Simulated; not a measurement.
# Lattice constants (Å)

A. ZrN (rock salt, Fm-3m)
B. HfN (rock salt, Fm-3m)
C. NbN (rock salt, Fm-3m)

Plane-wave PAW calculations with the program, its PAW set soft_1. Each column's cells are at rest at that level. The structures are the rest points that the relaxations reached, not proven lowest. No Hubbard U is applied. Distinct lengths of the conventional cell; for sheets those of the run's cell.

```csv
system,PBE,r2SCAN (own geometry)
A,4.595,___
B,4.548,4.526
C,4.421,___
```

Fill in the missing entries.


- A, r2SCAN (own geometry): 4.586
- C, r2SCAN (own geometry): 4.412
